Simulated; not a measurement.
**Molecular dynamics, step by step**

C₂H₇NO (SMILES C.NC=O), closed shell, PBE0-D4/def2-SVP. Settings (timestep in fs, temperature in K, friction in 1/fs; T counts 33 degrees of freedom, while the starting velocities carry no drift of the centre of mass, so T starts below the set value):

```yaml
hamiltonian: {xc: pbe0, dispersion: d4}
md: {n_steps: 60, timestep: 0.25, temperature: 700, ensemble: nvt_langevin, seed: 976, friction: 0.05, initial_velocities: maxwell_boltzmann}
```

Start (the SMILES describes the start alone):

```xyz
11
angstrom
C 0.0522 0.0948 -2.0508
H -1.0176 -0.0996 -1.9591
H 0.3688 0.7976 -1.2795
H 0.2491 0.5193 -3.0348
H 0.6083 -0.8390 -1.9532
N -0.2966 -0.6601 1.4354
C 0.2004 0.4743 1.9716
O 0.6266 1.4108 1.3401
H -0.3308 -0.7597 0.4341
H -0.6403 -1.4012 2.0177
H 0.1798 0.4627 3.0784
```

| step | time (fs) | potential energy less the start (meV) | kinetic energy (meV) | T (K) |
| --- | --- | --- | --- | --- |
| 0 | 0.00 | 0.0 | 904.8 | 636 |
| 4 | 1.00 | 36.7 | 665.7 | 468 |
| 8 | 2.00 | 141.2 | 492.7 | 347 |
| 12 | 3.00 | 257.2 | 348.7 | 245 |
| 16 | 4.00 | 315.9 | 431.3 | 303 |
| 20 | 5.00 | 351.5 | 493.7 | 347 |
| 24 | 6.00 | 330.0 | 519.0 | 365 |
| 28 | 7.00 | 295.8 | 567.8 | 399 |
| 32 | 8.00 | 285.0 | 656.5 | 462 |
| 36 | 9.00 | 336.9 | 630.9 | 444 |
| 40 | 10.00 | 382.6 | 599.3 | 422 |
| 44 | 11.00 | 337.2 | 601.6 | 423 |
| 48 | 12.00 | 258.8 | 585.5 | 412 |
| 52 | 13.00 | 250.3 | 423.0 | 298 |
| 56 | 14.00 | 343.6 | 449.8 | 316 |
| 60 | 15.00 | 457.1 | 364.9 | 257 |

Step 20, positions (Å) and forces (eV/Å):

```csv
atom,x,y,z,Fx,Fy,Fz
C1,0.044,0.085,-2.085,0.051,0.933,-0.206
H2,-1.068,-0.106,-1.939,1.244,-0.138,-0.464
H3,0.350,0.753,-1.253,-0.106,0.039,-0.235
H4,0.268,0.648,-3.065,-0.483,-0.949,1.277
H5,0.716,-0.798,-1.980,-0.703,0.129,-0.347
N6,-0.275,-0.688,1.458,-0.259,0.420,-0.143
C7,0.210,0.491,1.978,-0.734,-1.785,1.518
O8,0.655,1.391,1.327,0.288,0.546,0.125
H9,-0.349,-0.748,0.412,-0.124,-0.135,1.546
H10,-0.845,-1.264,2.105,0.557,0.330,-1.054
H11,0.139,0.413,3.184,0.267,0.611,-2.016
```

Step 24, positions (Å) and forces (eV/Å):

| atom | x | y | z | Fx | Fy | Fz |
| --- | --- | --- | --- | --- | --- | --- |
| C1 | 0.040 | 0.087 | -2.088 | 0.291 | 0.611 | -1.048 |
| H2 | -1.049 | -0.120 | -1.935 | 0.726 | -0.155 | -0.458 |
| H3 | 0.345 | 0.737 | -1.279 | 0.129 | 0.643 | 0.519 |
| H4 | 0.271 | 0.655 | -3.070 | -0.582 | -1.038 | 1.361 |
| H5 | 0.715 | -0.787 | -1.986 | -0.562 | -0.049 | -0.349 |
| N6 | -0.273 | -0.695 | 1.464 | -0.206 | 0.679 | 0.000 |
| C7 | 0.214 | 0.491 | 1.984 | -0.681 | -1.789 | 0.573 |
| O8 | 0.665 | 1.386 | 1.322 | 0.173 | 0.300 | 0.391 |
| H9 | -0.339 | -0.744 | 0.415 | -0.207 | -0.201 | 1.596 |
| H10 | -0.874 | -1.236 | 2.119 | 0.623 | 0.277 | -1.220 |
| H11 | 0.134 | 0.407 | 3.155 | 0.295 | 0.721 | -1.365 |

Step 56, positions (Å) and forces (eV/Å):

```tsv
atom	x	y	z	Fx	Fy	Fz
C1	0.042	0.114	-2.108	-1.117	-1.043	0.651
H2	-1.014	-0.312	-1.982	1.012	0.861	-0.170
H3	0.337	0.679	-1.198	-0.255	0.236	-0.511
H4	0.115	0.673	-3.063	0.107	-0.193	0.517
H5	0.662	-0.797	-2.087	0.269	0.164	-0.459
N6	-0.223	-0.726	1.492	-1.819	-0.827	-0.880
C7	0.232	0.461	1.994	-0.472	1.108	0.546
O8	0.691	1.363	1.320	0.028	-0.803	0.618
H9	-0.346	-0.773	0.457	0.644	0.390	0.949
H10	-1.110	-1.123	1.882	1.359	0.427	0.258
H11	0.100	0.566	3.158	0.244	-0.320	-1.520
```

Last step (60):

| atom | x (Å) | y (Å) | z (Å) |
| --- | --- | --- | --- |
| C1 | 0.0453 | 0.1144 | -2.1092 |
| H2 | -0.9954 | -0.3233 | -2.0170 |
| H3 | 0.3323 | 0.6835 | -1.2081 |
| H4 | 0.0915 | 0.6818 | -3.0709 |
| H5 | 0.6566 | -0.8194 | -2.1084 |
| N6 | -0.2183 | -0.7324 | 1.4941 |
| C7 | 0.2314 | 0.4566 | 1.9918 |
| O8 | 0.6896 | 1.3642 | 1.3236 |
| H9 | -0.3387 | -0.7574 | 0.4346 |
| H10 | -1.1264 | -1.1328 | 1.8760 |
| H11 | 0.0948 | 0.5728 | 3.1806 |

Hardware: 4 CPU threads of an AMD EPYC 9R45, shared host. Wall time about 27 s.
